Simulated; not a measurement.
**Hydrogen shift through a shuttle**

Start structure (C2H7NO, singlet), relaxed at PBE0-D4/def2-TZVP:

```xyz
11
angstrom
H 0.2486 2.4777 -0.2545
C 0.2939 1.6048 -0.9126
C 0.1688 0.3564 -0.1106
H 0.9241 0.1995 0.6652
N -0.7133 -0.5426 -0.2200
H -0.4529 -1.7788 1.2098
O -0.0784 -2.2298 1.9893
H 1.2687 1.6375 -1.4082
H -0.4924 1.6847 -1.6654
H -1.3864 -0.3285 -0.9565
H 0.2191 -3.0808 1.6634
```

The step: C₂H₅N (CC=N) + H₂O → C₂H₅N (C=CN) + H₂O; bonds formed: H1–O7, N5–H6; bonds broken: H1–C2, H6–O7. Program: an electronic-structure code. Basis: def2-TZVPP and def2-QZVPP. Cores are frozen in the correlated methods. Extrapolation: Hartree–Fock as exp(−7.88 √X), correlation as X^−2.97. Energies below are by CCSD(T) at an estimated basis limit (MP2 extrapolated from triple and quadruple zeta, plus CCSD(T) − MP2 in triple zeta).

What are the electronic barrier and the energy of the step, from the start structure to the end structure? (Judge from chemistry; the value comes from the calculation.)

Computed: Barrier 251.0 kJ/mol; step energy 19.2 kJ/mol (uphill); reverse barrier, their difference, 231.8 kJ/mol. Barrier and step energy count from the start structure, the reverse barrier from the end structure.

The saddle point: One imaginary mode of 1840i cm⁻¹.
```json
{"pair": "H1–O7", "start (Å)": "5.23", "saddle (Å)": "1.19", "end (Å)": "0.97"}
{"pair": "N5–H6", "start (Å)": "1.91", "saddle (Å)": "1.43", "end (Å)": "1.01"}
{"pair": "H1–C2", "start (Å)": "1.09", "saddle (Å)": "1.55", "end (Å)": "2.34"}
{"pair": "H6–O7", "start (Å)": "0.98", "saddle (Å)": "1.15", "end (Å)": "3.43"}
```

Zero-point energy (harmonic, PBE0-D4): ZPE is 244.9 kJ/mol at the start and 231.9 kJ/mol at the saddle, so the barrier goes from 251.0 to 238.0 kJ/mol.

The T1 diagnostic stays at or below 0.015.

For scale, one of the runs: CCSD(T)/def2-TZVPP, 222 basis functions (an equivalent command: `dft run in.yaml --threads 4`). Hardware: 4 CPU threads, shared host. Wall time 90 s; peak host memory 3.8 GiB.
